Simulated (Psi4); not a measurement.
**CH5Al (AlH2Me) at B3LYP/aug-cc-pVDZ**

Aim: the vertical ionisation energy of CH5Al (AlH2Me) at B3LYP/aug-cc-pVDZ, from 2 runs. 

The results are computed with Psi4 1.11.

4 further runs of the same task are left out: 4 that didn't finish.

**1. The molecule**

CH5Al: 7 atoms, total charge 0, spin state singlet. SMILES: `[H][Al]([H])[CH3]`. Geometry: a GFN2-xTB relaxation, a rough one for these elements and not checked as a minimum.

Bond lengths: Al1–C4 1.985 Å, Al1–H2 1.551 Å, Al1–H3 1.551 Å, C4–H5 1.097 Å, C4–H6 1.098 Å, C4–H7 1.098 Å. Angles: Al1–C4–H5 113.2°, Al1–C4–H6 112.2°, Al1–C4–H7 112.2°, H2–Al1–C4 123.8°, H3–Al1–C4 123.7°, H5–C4–H6 106.1°, H5–C4–H7 105.9°, H6–C4–H7 106.7°, H2–Al1–H3 112.5°.

**2. Energy and gradient at B3LYP/aug-cc-pVDZ**

ch5al.xyz

```xyz
7
CH5Al
Al     0.532240     0.925980    -0.002840
H      2.079610     1.030730     0.039470
H     -0.157080     2.315610    -0.032820
C     -0.456800    -0.794540    -0.002750
H     -0.578610    -1.223840    -1.005100
H     -1.469240    -0.690290     0.408830
H      0.049890    -1.563640     0.595200
```

ch5al.py

```python
import psi4

psi4.set_memory(1600000000)
psi4.set_num_threads(1)
psi4.core.set_output_file('psi4.out', False)

with open('ch5al.xyz') as f:
    atoms = ''.join(f.readlines()[2:])
geom = psi4.geometry('0 1\n' + atoms + 'symmetry c1')

psi4.set_options({
    'basis': 'aug-cc-pVDZ',
    'reference': 'rks',
    'puream': True,
    'e_convergence': 1e-09,
    'd_convergence': 1e-08,
    'scf_type': 'pk',
    'dft_radial_points': 99,
    'dft_spherical_points': 590,
})

e, wfn = psi4.gradient("b3lyp", molecule=geom, return_wfn=True)
psi4.oeprop(wfn, "DIPOLE", "MAYER_INDICES", "WIBERG_LOWDIN_INDICES", title="B3LYP")
print('gradient / Eh bohr^-1')
print(e.np.round(6))
print(f'energy = {wfn.energy():.10f} Eh')
for k, v in sorted(psi4.core.scalar_variables().items()):
    print(f'{k:45s} {v:18.10f}')
```

Launch:

```sh
$ python ch5al.py
```

psi4.out, shortened:

```text
[...]
  Running in c1 symmetry.
[...]
  Nuclear repulsion =   50.267355864409339
[...]
  Multiplicity = 1
[...]
  Nalpha       = 12
  Nbeta        = 12
[...]
    Number of basis functions: 95
[...]
   @RKS iter   1:  -283.19181355232428   -3.31683e-01   8.58265e-03 DIIS/ADIIS
[...]
   @RKS iter  10:  -283.54915256408822   -2.38742e-12   1.73339e-09 DIIS
[...]
    Orbital Energies [Eh]
    ---------------------
    Doubly Occupied:
       1A    -56.048662     2A    -10.163815     3A     -4.133012
       4A     -2.691347     5A     -2.683128     6A     -2.682323
       7A     -0.682419     8A     -0.410287     9A     -0.395288
      10A     -0.395059    11A     -0.294138    12A     -0.293810
[...]
  @RKS Final Energy:  -283.54915256408822
   => Energetics <=
    Nuclear Repulsion Energy =             50.2673558644093390
    One-Electron Energy =                -490.9139121926008897
    Two-Electron Energy =                 178.0369068174479139
    DFT Exchange-Correlation Energy =     -20.9395030533446089
    Empirical Dispersion Energy =           0.0000000000000000
    VV10 Nonlocal Energy =                  0.0000000000000000
    Total Energy =                       -283.5491525640882173
[...]
  -Total Gradient:
     Atom            X                  Y                   Z
    ------   -----------------  -----------------  -----------------
       1        0.004919388143     0.008753674150     0.000447442569
       2       -0.012081165233     0.003555583205    -0.000228889175
       3        0.009107306654    -0.008632275658     0.000450283259
       4       -0.000753455970    -0.002755496610    -0.003410375479
       5       -0.000873931915    -0.000295080181     0.004603398637
       6        0.002376981961    -0.001727851203    -0.000635824964
       7       -0.002694484781     0.001102598560    -0.001226004741
[...]
 Multipole Moments:
 ------------------------------------------------------------------------------------
     Multipole            Electronic (a.u.)      Nuclear  (a.u.)        Total (a.u.)
 ------------------------------------------------------------------------------------
 L = 1.  Multiply by 2.5417464519 to convert [e a0] to [Debye]
 Dipole X            :          1.1508336           -1.3162148           -0.1653812
 Dipole Y            :          2.0010613           -2.2902877           -0.2892264
 Dipole Z            :         -0.0223921            0.0167482           -0.0056439
 Magnitude           :                                                    0.3332187
[...]
```

On the terminal:

```text
gradient / Eh bohr^-1
[[ 0.004919  0.008754  0.000447]
 [-0.012081  0.003556 -0.000229]
 [ 0.009107 -0.008632  0.00045 ]
 [-0.000753 -0.002755 -0.00341 ]
 [-0.000874 -0.000295  0.004603]
 [ 0.002377 -0.001728 -0.000636]
 [-0.002694  0.001103 -0.001226]]
energy = -283.5491525641 Eh
CURRENT ENERGY                                   -283.5491525641
CURRENT REFERENCE ENERGY                         -283.5491525641
DD SOLVATION ENERGY                                 0.0000000000
DFT FUNCTIONAL TOTAL ENERGY                      -283.5491525641
DFT TOTAL ENERGY                                 -283.5491525641
DFT VV10 ENERGY                                     0.0000000000
DFT XC ENERGY                                     -20.9395030533
GRID ELECTRONS ALPHA                               11.9999946730
GRID ELECTRONS BETA                                11.9999946730
GRID ELECTRONS TOTAL                               23.9999893461
NUCLEAR REPULSION ENERGY                           50.2673558644
ONE-ELECTRON ENERGY                              -490.9139121926
PCM POLARIZATION ENERGY                             0.0000000000
PE ENERGY                                           0.0000000000
SCF ITERATION ENERGY                             -283.5491525641
SCF ITERATIONS                                     10.0000000000
SCF TOTAL ENERGY                                 -283.5491525641
TWO-ELECTRON ENERGY                               178.0369068174
XC GRID RADIAL POINTS                              99.0000000000
XC GRID SPHERICAL POINTS                          590.0000000000
XC GRID TOTAL POINTS                           393985.0000000000
```

Run time: 44 s. Hardware: 1 thread of AMD EPYC 7R43 (Zen 3), shared host; peak memory 0.82 GiB.

**3. The doublet cation**

job.dat

```
memory 1600 MB

molecule molecule1 {
  1 2
  Al     0.532240     0.925980    -0.002840
  H      2.079610     1.030730     0.039470
  H     -0.157080     2.315610    -0.032820
  C     -0.456800    -0.794540    -0.002750
  H     -0.578610    -1.223840    -1.005100
  H     -1.469240    -0.690290     0.408830
  H      0.049890    -1.563640     0.595200
  symmetry c1
}

set {
  basis                aug-cc-pVDZ
  reference            uks
  puream               true
  e_convergence        1e-09
  d_convergence        1e-08
  scf_type             pk
  dft_radial_points    99
  dft_spherical_points 590
  maxiter              200
}

gradient("b3lyp")
print_variables()
```

Launch:

```sh
$ psi4 job.dat job.out -n 1
```

job.out, shortened:

```text
[...]
  Running in c1 symmetry.
[...]
  Nuclear repulsion =   50.267355864409339
[...]
  Multiplicity = 2
[...]
  Nalpha       = 12
  Nbeta        = 11
[...]
    Number of basis functions: 95
[...]
   @UKS iter   1:  -282.80320803221048    5.69225e-02   8.46529e-03 DIIS/ADIIS
[...]
   @UKS iter  18:  -283.16258423828401   -7.61702e-12   5.16247e-09 DIIS
[...]
   @S^2 Observed:                7.568400721E-01
[...]
  @UKS Final Energy:  -283.16258423828401
   => Energetics <=
    Nuclear Repulsion Energy =             50.2673558644093390
    One-Electron Energy =                -484.3107991666843191
    Two-Electron Energy =                 171.5703884308750276
    DFT Exchange-Correlation Energy =     -20.6895293668840843
    Empirical Dispersion Energy =           0.0000000000000000
    VV10 Nonlocal Energy =                  0.0000000000000000
    Total Energy =                       -283.1625842382840119
[...]
 Multipole Moments:
 ------------------------------------------------------------------------------------
     Multipole            Electronic (a.u.)      Nuclear  (a.u.)        Total (a.u.)
 ------------------------------------------------------------------------------------
 L = 1.  Multiply by 2.5417464519 to convert [e a0] to [Debye]
 Dipole X            :          1.0254904           -1.3162148           -0.2907244
 Dipole Y            :          1.7712679           -2.2902877           -0.5190198
 Dipole Z            :         -0.0200597            0.0167482           -0.0033115
 Magnitude           :                                                    0.5949060
[...]
  -Total Gradient:
     Atom            X                  Y                   Z
    ------   -----------------  -----------------  -----------------
       1       -0.018691756048    -0.033449448816     0.000113033753
       2       -0.015031887038     0.016334092384    -0.000415204941
       3        0.021354686103    -0.004520477312     0.000754153584
       4        0.038309324303     0.065779544123    -0.003409764430
       5       -0.009780709024    -0.013864856861     0.013681529050
       6        0.001260508983    -0.020542992500    -0.004243725459
       7       -0.017419612788    -0.009734866340    -0.006480010813
[...]
```

Run time: 89 s. Hardware: 1 thread of AMD EPYC 7R43 (Zen 3), shared host; peak memory 0.82 GiB.

**4. Summary of results**

At B3LYP/aug-cc-pVDZ:

| quantity | value |
| --- | --- |
| singlet CH5Al: total energy | -283.54915 Eh |
| singlet CH5Al: dipole moment | 0.85 D |
| singlet CH5Al: HOMO energy | -7.99 eV |
| singlet CH5Al: LUMO energy | -1.61 eV |
| singlet CH5Al: HOMO–LUMO gap | 6.39 eV |
| singlet CH5Al: largest force on an atom | 0.648 eV/Å |
| doublet cation: total energy | -283.16258 Eh |
| doublet cation: HOMO energy (highest over α and β) | -14.01 eV |
| doublet cation: LUMO energy (lowest over α and β) | -13.05 eV |
| doublet cation: ⟨S²⟩ | 0.757 |
| doublet cation: largest force on an atom | 3.918 eV/Å |
| vertical ionisation energy (to the doublet cation) | 10.519 eV |

The vertical ionisation energy comes to 10.52 eV (243 kcal/mol). The largest force (singlet CH5Al) is 0.65 eV/Å: the shape isn't a stationary point for this species at this level. −ε(HOMO) before ionisation, 7.99 eV, is 2.52 eV below this ionisation energy.
